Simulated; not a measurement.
Two isomers of C4H7F: A = `C=CCCF`, B = `FCC1CC1`.

Gas-phase electronic energies from the program, PBE0-D4/def2-TZVP geometries. CBS: MP2 limit from def2 TZ/QZ plus the TZ coupled-cluster correction, frozen cores. Functionals use def2-TZVPP. B3LYP here is the variant with VWN-RPA as its local correlation; programs differ in this. One conformer a species, not always the lowest.

A:

Z-matrix (Å, degrees):
```
C
C 1 1.493
C 1 1.513 2 113.0
H 1 1.095 2 110.2 3 121.3
H 1 1.096 2 110.1 3 -120.7
C 2 1.325 1 124.6 3 -122.0
H 2 1.087 1 115.9 3 57.5
F 3 1.386 1 110.1 2 -63.4
H 3 1.094 1 111.2 2 55.7
H 3 1.094 1 111.0 2 177.6
H 6 1.084 2 121.6 1 179.7
H 6 1.086 2 121.5 1 -0.6
```

B:

Z-matrix (Å, degrees):
```
C
C 1 1.488
F 1 1.387 2 111.0
H 1 1.096 2 110.6 3 119.3
H 1 1.095 2 111.6 3 -119.4
C 2 1.500 1 118.3 3 -150.7
C 2 1.497 1 119.3 3 -81.3
H 2 1.085 1 114.9 3 64.9
H 6 1.084 2 117.8 1 1.4
H 6 1.082 2 117.8 1 -142.1
H 7 1.082 2 117.9 1 144.0
H 7 1.083 2 117.4 1 0.5
```

Task: Which isomer does CCSD(T)/CBS put lower? Give the gap. (An estimate is asked.)

Result: Computed: A, by 22.7 kJ/mol.

Task: Give E(B) − E(A) in kJ/mol with MP2/def2-TZVPP, LDA (SPW92), PBE-D4, CCSD/def2-TZVPP, CCSD(T)/def2-TZVPP, B3LYP, BLYP-D4. (Estimate.)

Result: The calculation gave: MP2/def2-TZVPP 10.0, LDA (SPW92) -4.2, PBE-D4 11.1, CCSD/def2-TZVPP 20.9, CCSD(T)/def2-TZVPP 21.5, B3LYP 27.9, BLYP-D4 34.8. The order is the other way round with LDA (SPW92).

Task: Does the order hold for the free energy at 298.15 K (harmonic terms from PBE0-D4)? (Best estimate.)

Result: Computed: Yes: G(B) − G(A) = +28.5 kJ/mol, for one conformer each.

Largest T1 diagnostic: 0.011.

From r2SCAN to r2SCAN0 (25 % exact exchange), in def2-TZVPP and without D4, E(B) − E(A) moves by −5.3 kJ/mol. Leaving LDA and LC-ωPBE aside and taking each functional with its dispersion term where it has one, the values, not all of them listed here, spread over 31.3 kJ/mol, from PBE-QIDH to BLYP-D4. LDA lies −15.4 kJ/mol from PBE without D4.

Wall-clock times of runs on species here (12 atoms): BLYP-D4/def2-TZVPP single point (2 runs), 1.4 to 1.9 s each; LC-wPBE/def2-TZVPP single point (2 runs), 1.7 to 2 s each; PBE-D4/def2-TZVPP single point (2 runs), 1.8 to 2.5 s each; PBE0-D4/def2-TZVP relaxation (2 runs), 20 to 21 s each; PBE0-D4/def2-TZVP vibrational analysis (2 runs), 1.9 to 2.2 min each; CCSD(T)/def2-TZVPP single point (2 runs), 2 to 2.9 min each. They ran on 4 threads of Arm Neoverse V1 or Arm Neoverse V2 (where recorded). Some hosts were shared, so the times are rough. The program was a development build.
